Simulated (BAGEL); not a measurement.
**UHF/3-21G (density fitting with qzvpp-jkfit) run of C2H2Cl2N (SMILES [N]=CC(Cl)Cl)**

What is the vertical ionisation energy of C2H2Cl2N at UHF/3-21G (density fitting with qzvpp-jkfit)? 

Program for the calculation: BAGEL 1.2.2.

3 further runs of the same task are left out: 3 that didn't finish. Runs told in other sessions of the task aren't counted.

### Step 1. The molecule

C2H2Cl2N has 7 atoms, charge 0, and is taken as a doublet. As SMILES, `[N]=CC(Cl)Cl`. Geometry: relaxed at GFN2-xTB. This is one conformer, not always the lowest.

Bond lengths: N1–C2 1.215 Å, C2–C3 1.528 Å, C3–Cl4 1.773 Å, C3–Cl5 1.773 Å, C2–H6 1.096 Å, C3–H7 1.092 Å. Angles: N1–C2–C3 124.6°, C2–C3–Cl4 109.0°, C2–C3–Cl5 109.1°, Cl4–C3–Cl5 110.8°, N1–C2–H6 123.6°, C3–C2–H6 111.8°, C2–C3–H7 110.7°, Cl4–C3–H7 108.6°, Cl5–C3–H7 108.7°.

### Step 2. A single-point energy at UHF/3-21G (density fitting with qzvpp-jkfit)

Contents of input.json:

```json
{ "bagel" : [

{
  "title" : "molecule",
  "basis" : "3-21g",
  "df_basis" : "qzvpp-jkfit",
  "angstrom" : "true",
  "geometry" : [
    { "atom" : "N", "xyz" : [      -0.341370,      -0.602580,       1.833230 ] },
    { "atom" : "C", "xyz" : [      -0.456280,       0.060820,       0.821250 ] },
    { "atom" : "C", "xyz" : [       0.362090,      -0.150790,      -0.452200 ] },
    { "atom" : "Cl", "xyz" : [      -0.738380,      -0.542940,      -1.786030 ] },
    { "atom" : "Cl", "xyz" : [       1.278510,       1.325260,      -0.804820 ] },
    { "atom" : "H", "xyz" : [      -1.169540,       0.886770,       0.714710 ] },
    { "atom" : "H", "xyz" : [       1.064970,      -0.976530,      -0.326140 ] }
  ]
},

{
  "title" : "uhf",
  "nopen" : 1
},

{
  "title" : "print",
  "file" : "orbitals.molden",
  "orbitals" : "true"
}

]}
```

The run is started by

```bash
BAGEL_NUM_THREADS=1 BAGEL input.json > input.out
```

The program printed:

```text
* using 1 threads per process

  ===============================================================
  ===============================================================

  *** Geometry ***

  { "atom" : "N", "xyz" : [     -0.645096,     -1.138711,      3.464303 ] },
  { "atom" : "C", "xyz" : [     -0.862244,      0.114933,      1.551938 ] },
  { "atom" : "C", "xyz" : [      0.684251,     -0.284952,     -0.854534 ] },
  { "atom" : "Cl", "xyz" : [     -1.395336,     -1.026008,     -3.375108 ] },
  { "atom" : "Cl", "xyz" : [      2.416034,      2.504378,     -1.520889 ] },
  { "atom" : "H", "xyz" : [     -2.210110,      1.675752,      1.350606 ] },
  { "atom" : "H", "xyz" : [      2.012502,     -1.845374,     -0.616315 ] },

  Number of auxiliary basis functions:      519

  Since a DF basis is specified, we compute 2- and 3-index integrals:
    o Being stored without compression. Storage requirement is 0.013 GB

  Number of basis functions:       57
  Number of electrons      :       55

    * METHOD: MOLECULE                             0.21

  *** Open-shell HF ***

  === Nuclear Repulsion ===
   253.7491177029

      * DIIS with orbital gradients will be used.

  === UHF iteration (3-21g) ===
      0      -1044.93139293          0.04374530           0.11
      1      -1045.03780365          0.03492113           0.10
      2      -1045.08341394          0.02625926           0.10
      3      -1045.12859686          0.00215289           0.10
      4      -1045.13103477          0.00096759           0.10
      5      -1045.13179879          0.00020176           0.10
      6      -1045.13250156          0.00005572           0.10
      7      -1045.13302352          0.00003730           0.10
      8      -1045.13343972          0.00003623           0.10
      9      -1045.13361908          0.00003615           0.10
     10      -1045.13361774          0.00003619           0.10
     11      -1045.13361830          0.00003644           0.10
     12      -1045.13377718          0.00003605           0.10
     13      -1045.13399636          0.00003554           0.10
     14      -1045.13481069          0.00003551           0.10
     15      -1045.13502616          0.00003122           0.10
     16      -1045.13493990          0.00003591           0.10
     17      -1045.13511127          0.00000421           0.10
     18      -1045.13511247          0.00000359           0.10
     19      -1045.13511237          0.00000237           0.10
     20      -1045.13511279          0.00000097           0.10
     21      -1045.13511277          0.00000054           0.10
     22      -1045.13511280          0.00000027           0.10
     23      -1045.13511280          0.00000020           0.10
     24      -1045.13511280          0.00000012           0.10
     25      -1045.13511280          0.00000009           0.10
     26      -1045.13511280          0.00000004           0.10
     27      -1045.13511280          0.00000001           0.10
     28      -1045.13511280          0.00000001           0.10
    * SCF iteration converged.

    * S^2 (UHF) is 0.9286

    * Permanent dipole moment:
           (    0.017340,    -0.031914,     0.016600) a.u.

    * METHOD: UHF                                  3.13

    * METHOD: PRINT                                0.01

  ===============================================================
```

Wall time 3.6 s (1 thread of Arm Neoverse V1, shared host); peak memory 0.096 GiB.

### Step 3. The singlet cation at the same level

Contents of input.json:

```json
{ "bagel" : [

{
  "title" : "molecule",
  "basis" : "3-21g",
  "df_basis" : "qzvpp-jkfit",
  "angstrom" : "true",
  "geometry" : [
    { "atom" : "N", "xyz" : [   -0.341370,   -0.602580,    1.833230 ] },
    { "atom" : "C", "xyz" : [   -0.456280,    0.060820,    0.821250 ] },
    { "atom" : "C", "xyz" : [    0.362090,   -0.150790,   -0.452200 ] },
    { "atom" : "Cl", "xyz" : [   -0.738380,   -0.542940,   -1.786030 ] },
    { "atom" : "Cl", "xyz" : [    1.278510,    1.325260,   -0.804820 ] },
    { "atom" : "H", "xyz" : [   -1.169540,    0.886770,    0.714710 ] },
    { "atom" : "H", "xyz" : [    1.064970,   -0.976530,   -0.326140 ] }
  ]
},
{
  "title" : "hf",
  "charge" : 1
},
{
  "title" : "print",
  "file" : "orbitals.molden",
  "orbitals" : "true"
}

]}
```

The run is started by

```bash
BAGEL_NUM_THREADS=1 BAGEL input.json > input.out
```

The program printed:

```text
* using 1 threads per process

  ===============================================================
  ===============================================================

  *** Geometry ***

  { "atom" : "N", "xyz" : [     -0.645096,     -1.138711,      3.464303 ] },
  { "atom" : "C", "xyz" : [     -0.862244,      0.114933,      1.551938 ] },
  { "atom" : "C", "xyz" : [      0.684251,     -0.284952,     -0.854534 ] },
  { "atom" : "Cl", "xyz" : [     -1.395336,     -1.026008,     -3.375108 ] },
  { "atom" : "Cl", "xyz" : [      2.416034,      2.504378,     -1.520889 ] },
  { "atom" : "H", "xyz" : [     -2.210110,      1.675752,      1.350606 ] },
  { "atom" : "H", "xyz" : [      2.012502,     -1.845374,     -0.616315 ] },

  Number of auxiliary basis functions:      519

  Since a DF basis is specified, we compute 2- and 3-index integrals:
    o Being stored without compression. Storage requirement is 0.013 GB

  Number of basis functions:       57
  Number of electrons      :       55

    * METHOD: MOLECULE                             0.21

  *** RHF ***

  === Nuclear Repulsion ===
   253.7491177029

      * DIIS with orbital gradients will be used.

  === RHF iteration (3-21g) ===
      0      -1044.54744037          0.02311605           0.05
      1      -1044.65314709          0.01918466           0.05
      2      -1044.73900568          0.00298750           0.05
      3      -1044.74485671          0.00160953           0.05
      4      -1044.74660556          0.00071275           0.05
      5      -1044.74716759          0.00021092           0.05
      6      -1044.74721379          0.00007544           0.05
      7      -1044.74721899          0.00002434           0.05
      8      -1044.74721950          0.00000774           0.05
      9      -1044.74721955          0.00000400           0.05
     10      -1044.74721956          0.00000231           0.05
     11      -1044.74721957          0.00000100           0.05
     12      -1044.74721957          0.00000039           0.05
     13      -1044.74721957          0.00000021           0.05
     14      -1044.74721957          0.00000010           0.05
     15      -1044.74721957          0.00000005           0.05
     16      -1044.74721957          0.00000002           0.05
     17      -1044.74721957          0.00000001           0.05
    * SCF iteration converged.

    * Permanent dipole moment:
           (    0.718748,     0.272580,    -1.993848) a.u.

    * METHOD: HF                                   1.05

    * METHOD: PRINT                                0.01

  ===============================================================
```

Run time: 1.4 s. Hardware: 1 thread of Arm Neoverse V1, shared host; peak memory 0.096 GiB.

### Step 4. Results

Level: UHF/3-21G (density fitting with qzvpp-jkfit).

| quantity | value |
| --- | --- |
| doublet C2H2Cl2N: total energy | -1045.13511 Eh |
| doublet C2H2Cl2N: dipole moment | 0.10 D |
| doublet C2H2Cl2N: ⟨S²⟩ | 0.929 |
| singlet cation: total energy | -1044.74722 Eh |
| singlet cation: HOMO energy | -17.78 eV |
| singlet cation: LUMO energy | -8.11 eV |
| singlet cation: HOMO–LUMO gap | 9.67 eV |
| vertical ionisation energy (to the singlet cation) | 10.555 eV |

What this shows: The vertical ionisation energy comes to 10.56 eV (243 kcal/mol). ⟨S²⟩ (doublet C2H2Cl2N) is 0.93 where a pure doublet has 0.75: the reference is spin-contaminated.
